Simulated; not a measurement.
Input file:

```yaml
crystal:
  periodic: [false, false, false]
  atoms:
    - {symbol: C, position_ang: [0.000000, 0.000000, 0.710681]}
    - {symbol: Li, position_ang: [0.000000, 0.000000, -1.629319]}
    - {symbol: H, position_ang: [0.000000, 0.876160, 1.375736]}
    - {symbol: H, position_ang: [0.000000, -0.876160, 1.375736]}
basis:
  gaussian: {orbitals: def2-mTZVP}
magnetization: {spin_polarized: false, initial_magnetization: 1}
correlation: {method: ccsd(t), electrons: outside_noble_gas}
```

```sh
$ dft run in.yaml --threads 1 --pin off --events-out ev --progress --plain --max-ram 2393MiB
```

Question: What does the program do with this input?

Answer: Refused. The input was made wrong on purpose (a method name that the input doesn't accept), so the run isn't a sound calculation of what was asked.
```
Error: YAML parse error: error: line 11 column 23: unknown variant `ccsd(t)`, expected one of mp2, rpa, ccsd, ccsd_t, bccd, bccd_t, ccsdt, ccsdt_q, ccsdt_q_b, ccsdtq, fci, sc_nevpt2, fic_nevpt4_sd, fic_mrcisd_q, fic_mrcisd_q_relaxed
  --> <input>:11:23
   |
 9 |   gaussian: {orbitals: def2-mTZVP}
10 | magnetization: {spin_polarized: false, initial_magnetization: 1}
11 | correlation: {method: ccsd(t), electrons: outside_noble_gas}
   |                       ^ unknown variant `ccsd(t)`, expected one of mp2, rpa, ccsd, ccsd_t, bccd, bccd_t, ccsdt, ccsdt_q, ccsdt_q_b, ccsdtq, fci, sc_nevpt2, fic_nevpt4_sd, fic_mrcisd_q, fic_mrcisd_q_relaxed
```

The CCSD(T)/def2-mTZVP run behind this (4 atoms in its input) lasted 0.03 s of wall time on one thread of AMD EPYC 7B13. The host was shared with other jobs. The program was a development build.
